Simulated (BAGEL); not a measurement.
# FCI/STO-3G (density fitting with cc-pvqz-jkfit) run of S2F2 (Difluorodisulfane)

What is the vertical ionisation energy of S2F2 (Difluorodisulfane) at FCI/STO-3G (density fitting with cc-pvqz-jkfit)? 

Program for the calculation: BAGEL 1.2.2.

4 further runs of the same task are left out: 1 that didn't finish, 3 set aside as unsound or not needed. Runs told in other sessions of the task aren't counted.

## (1) The molecule

S2F2 has 4 atoms, charge 0, and is taken as a singlet. As SMILES, `FSSF`. The coordinates come from a PBE0-D4/def2-TZVP relaxation.

Bond lengths: F1–S2 1.631 Å, S2–S3 1.890 Å, S3–F4 1.631 Å. Angles: F1–S2–S3 108.6°, S2–S3–F4 108.6°.

## (2) A single-point energy at FCI/STO-3G (density fitting with cc-pvqz-jkfit)

The input, fci.json:

```json
{ "bagel": [

{
  "title": "molecule",
  "basis": "sto-3g",
  "df_basis": "cc-pvqz-jkfit",
  "angstrom": true,
  "geometry": [
    { "atom": "F", "xyz": [      -1.783750,      -0.199930,      -0.621590 ] },
    { "atom": "S", "xyz": [      -0.467670,       0.764150,      -0.632370 ] },
    { "atom": "S", "xyz": [       1.044990,      -0.276390,      -0.184720 ] },
    { "atom": "F", "xyz": [       1.206410,      -0.287820,       1.438680 ] }
  ]
},

{ "title": "hf" },

{ "title": "fci", "nstate": 1, "ncore": 12 }

]}
```

Command:

```bash
BAGEL_NUM_THREADS=1 BAGEL fci.json > fci.out
```

The program printed:

```text
* using 1 threads per process

  ===============================================================
  ===============================================================

  *** Geometry ***

  { "atom" : "F", "xyz" : [     -3.370799,     -0.377813,     -1.174635 ] },
  { "atom" : "S", "xyz" : [     -0.883768,      1.444034,     -1.195006 ] },
  { "atom" : "S", "xyz" : [      1.974745,     -0.522301,     -0.349070 ] },
  { "atom" : "F", "xyz" : [      2.279784,     -0.543901,      2.718711 ] },

  Number of auxiliary basis functions:      508

  Since a DF basis is specified, we compute 2- and 3-index integrals:
    o Being stored without compression. Storage requirement is 0.003 GB

  Number of basis functions:       28
  Number of electrons      :       50

    * METHOD: MOLECULE                             0.15

  *** RHF ***

  === Nuclear Repulsion ===
   230.1283191138

      * DIIS with orbital gradients will be used.

  === RHF iteration (sto-3g) ===
      0       -982.22751519          0.01565834           0.02
      1       -982.32642940          0.00384000           0.02
      2       -982.33139115          0.00093534           0.02
[... 7 lines of this table left out ...]
     10       -982.33200475          0.00000000           0.02
    * SCF iteration converged.

    * Permanent dipole moment:
           (   -0.093322,    -0.078838,     0.132072) a.u.

    * METHOD: HF                                   0.27

  ---------------------------
        FCI calculation
  ---------------------------

  Performs exactly the same way as Knowles & Handy 1984 CPL

  o alpha-beta strings
      length:          1120
  o size of the space
      determinant space:  313600
      spin-adapted space: 95200

  o single displacement lists (alpha)
      length:         29120
  o single displacement lists (beta)
      length:         29120

     guess   0:   closed 1111111111111...     open ................

  === FCI iteration ===

      0  0      -982.33200475     6.85e-04      0.86
      1  0      -982.42807726     2.81e-04      0.85
      2  0      -982.43911869     1.34e-04      0.87
[... 16 lines of this table left out ...]
     19  0      -982.44181732     1.63e-09      0.89
    ** throwing out 1 trial vectors **
     20  0      -982.44181732     8.35e-10      0.90
    ** throwing out 1 trial vectors **
     21  0      -982.44181732     3.94e-10      0.88
    ** throwing out 1 trial vectors **
     22  0      -982.44181732     2.13e-10      0.86
    ** throwing out 1 trial vectors **
     23  0      -982.44181732     1.21e-10      0.86
    ** throwing out 1 trial vectors **
     24  0 *    -982.44181732     6.14e-11      0.78

     * ci vector, state   0, <S^2> = -0.0000
       2222222222222...    -0.9515607648

    * METHOD: FCI                                 22.23

  ===============================================================
```

It took 23 s on 1 thread of Arm Neoverse V2, shared host; peak memory 0.8 GiB.

## (3) The doublet cation at the same level

The input, input.json:

```json
{ "bagel" : [

{
  "title" : "molecule",
  "basis" : "sto-3g",
  "df_basis" : "cc-pvqz-jkfit",
  "angstrom" : true,
  "geometry" : [
    { "atom" : "F", "xyz" : [      -1.783750,      -0.199930,      -0.621590 ] },
    { "atom" : "S", "xyz" : [      -0.467670,       0.764150,      -0.632370 ] },
    { "atom" : "S", "xyz" : [       1.044990,      -0.276390,      -0.184720 ] },
    { "atom" : "F", "xyz" : [       1.206410,      -0.287820,       1.438680 ] }
  ]
},

{ "title" : "hf", "charge" : 2 },

{ "title" : "fci", "nstate" : 1, "charge" : 1, "ncore" : 12, "nspin" : 1 }

]}
```

Command:

```bash
BAGEL_NUM_THREADS=1 BAGEL input.json > input.out
```

The program printed:

```text
* using 1 threads per process

  ===============================================================
  ===============================================================

  *** Geometry ***

  { "atom" : "F", "xyz" : [     -3.370799,     -0.377813,     -1.174635 ] },
  { "atom" : "S", "xyz" : [     -0.883768,      1.444034,     -1.195006 ] },
  { "atom" : "S", "xyz" : [      1.974745,     -0.522301,     -0.349070 ] },
  { "atom" : "F", "xyz" : [      2.279784,     -0.543901,      2.718711 ] },

  Number of auxiliary basis functions:      508

  Since a DF basis is specified, we compute 2- and 3-index integrals:
    o Being stored without compression. Storage requirement is 0.003 GB

  Number of basis functions:       28
  Number of electrons      :       50

    * METHOD: MOLECULE                             0.15

  *** RHF ***

  === Nuclear Repulsion ===
   230.1283191138

[... 8 lines left out ...]
    * SCF iteration converged.
[... 1 line left out ...]
    * Permanent dipole moment:
[... 67 lines left out ...]
     * ci vector, state   0, <S^2> = 0.7500
       222222222222a...    -0.8828886883
       22222222a2222...     0.1351990618
       2222222222a22...     0.1220692635
       2222222222aa2b..    -0.0789500238
       2222222222ba2a..     0.0784202196
       222222222b22a..a    -0.0671552714
       22222222222baa..     0.0640368300
       22222222222aab..    -0.0604317157
       22222222222.2.a.    -0.0602919763
       22222222222ab..a     0.0565180311
       222222222222..a.     0.0558305496
       222222222a2b2.a.     0.0512196006

    * METHOD: FCI                                113.55

  ===============================================================
```

Run time: 1.9 min. Hardware: 1 thread of Arm Neoverse V2, shared host; peak memory 2.5 GiB.

## (4) Summary of results

At FCI/STO-3G (density fitting with cc-pvqz-jkfit), 12 core orbitals frozen:

```
                                          quantity          value
                        singlet S2F2: total energy  -982.44182 Eh
                      doublet cation: total energy  -982.22111 Eh
vertical ionisation energy (to the doublet cation)       6.006 eV
```

What this shows: Removing an electron at fixed nuclei costs 6.01 eV (579 kJ/mol). In a minimal basis such a difference can be off by several eV, whatever the method.
